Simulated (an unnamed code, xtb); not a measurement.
C4H8F: 10 structures ranked

10 gas-phase structures of C4H8F, found in a search over its isomers (lower ones may exist). Each was relaxed with GFN2-xTB; where two conformers were screened, the lower at r2SCAN-D4/def2-SVP is listed:

A. `[CH2]C(C)(C)F`, a doublet
B. `[CH2][C@H](F)CC`, a doublet
C. `CC[C](C)F`, a doublet
D. `CCC[CH]F`, a doublet
E. `C[C](C)CF`, a doublet
F. `[CH2]C[C@H](C)F`, a doublet
G. `C[CH][C@H](C)F`, a doublet
H. `CC[CH]CF`, a doublet
I. `CC(C)[CH]F`, a doublet
J. `C[CH]CCF`, a doublet

Q: Estimate their order in r2SCAN-D4/def2-SVP energy at these geometries, lowest first.

A: Calculated order at r2SCAN-D4/def2-SVP: C (0.0), E (3.1), A (3.5), G (3.6), F (5.8), I (6.1), J (6.7), D (7.1), B (7.3), H (8.5) kcal/mol. Less than 1 kcal/mol parts E and A; A and G; F and I; I and J; J and D; D and B, so the order within those pairs means little.

Energies above the lowest of each column, in kcal/mol; the last columns are at B3LYP/6-31G* geometries and were run for some of them only (a dash: not run or not comparable):

```csv
structure,GFN2-xTB,HF/STO-3G,r2SCAN-D4/def2-SVP,B3LYP/6-31G*,CCSD(T)/def2-SVP + ΔMP2/def2-TZVPP
C,0.0,0.0,0.0,0.0,0.0
E,0.7,8.3,3.1,3.9,1.8
A,6.8,10.2,3.5,4.6,–
G,3.9,9.0,3.6,3.9,–
F,8.6,11.7,5.8,–,–
I,5.3,5.0,6.1,–,–
J,6.0,10.6,6.7,–,–
D,5.4,4.8,7.1,–,–
B,9.5,12.4,7.3,–,–
H,7.0,12.1,8.5,–,–
```

Every level run on C puts it lowest or level with the lowest. Flexible structures stand in one conformer each, not always the lowest. Frequencies (B3LYP/6-31G*) were run for C, E alone. Open shells are spin-unrestricted. ΔMP2 is the change of the MP2 energy from the smaller to the larger basis.

Over these structures GFN2-xTB departs from r2SCAN-D4/def2-SVP by 1.6 kcal/mol on average once a common shift is removed. The r2SCAN-D4/def2-SVP energy: about 8.8 s on a shared host (unnamed code, xtb 6.7.1 (Pople sets with spherical d functions)).

Hardware for the timed runs behind this: 2 threads of AMD EPYC (Zen 3). The machines were shared with other jobs. The unnamed code was a development build.
